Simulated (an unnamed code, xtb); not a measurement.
Loss of HCl: C2H4ClF → C2H3F + HCl

Species: C2H4ClF (1-chloro-1-fluoroethane) `CC(F)Cl`, singlet; C2H3F `C=CF`, singlet; HCl (hydrogen chloride), singlet. 

Shapes, held fixed at every level: PBE0-D4/def2-TZVP. Programs: unnamed code, xtb 6.7.1. The zero-point and thermal change to 298 K, harmonic and unscaled (PBE0-D4/def2-TZVP), is -15.6 kJ/mol.

```tsv
level	kind	ΔH(298 K) (kJ/mol)	less CCSD(T)/CBS estimate	core time (sum over the molecules)
GFN1-xTB	semi-empirical	+112.4	+34.2	–
HF/def2-SVP	Hartree–Fock	+65.8	-12.4	–
SPW92/def2-TZVPP	LDA	+113.5	+35.3	3.9 s
B3LYP-D4/def2-TZVPP	global hybrid	+72.7	-5.5	9.5 s
wB97X-V/def2-TZVPP	range-separated hybrid	+91.2	+13.0	20 s
B2PLYP/def2-TZVPP	double hybrid	+71.4	-6.8	12 s
CCSD/def2-SVP	coupled cluster or CI	+75.5	-2.7	–
CCSD(T)/CBS estimate	coupled cluster or CI	+78.2	0.0	2.5 min
```

The highest level, CCSD(T)/CBS estimate, gives ΔH(298 K) = +78.2 kJ/mol; the levels span +65.8 to +113.5. The column of differences is taken from that level and isn't an error. No measured value is set beside it here. The CBS estimate extrapolates MP2 from def2-TZVPP and def2-QZVPP and adds CCSD(T) − MP2 in the triple-zeta set, cores frozen. Core time is wall time times threads, on shared x86 and Arm servers, and rough.

Run times: on 1 to 2 threads of various Arm Neoverse and Intel Xeon processors (where recorded). Some hosts were shared, and the unnamed code was a development build.
